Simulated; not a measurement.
Stretching the P1–H2 bond in PH (multiplicity 3 held). Energies count from the point at 1.429 Å.


U- levels take the lowest unrestricted solution at each point, which mixes spins at long bonds. Active spaces are followed from rest. Levels need not reach the same state.

Correlated levels freeze the cores.

Run with an electronic-structure code. Each number belongs to the level named beside it.

**Question.** Give the energy at R = 5.714 Å at the level U-r2SCAN/cc-pV(T+d)Z.

**Answer.** 3.27 eV

Doubts at one or more of the structures used: a spin-contaminated determinant (U-r2SCAN/cc-pV(T+d)Z).
